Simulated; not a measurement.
The gradient vanishes at this geometry of [CH3]+ (point group Cs).

```xyz
4

C     -0.0484     0.2206    -0.2894
H      0.8047    -0.4912     0.1153
H     -0.3609    -0.8784     0.0152
H     -0.3953     1.1489     0.1589
```
Charge +1, spin multiplicity 3.

Question: Is this stationary point a minimum or a saddle point for PBE0/def2-TZVP, unrestricted? Give the evidence from the Hessian.

Answer: Minimum. Modes (cm⁻¹): 821, 832, 1293, 2207, 2574, 3228. At this level the state lies 322.9 kJ/mol above the end found at multiplicity 1. At this point <S²> = 2.00.
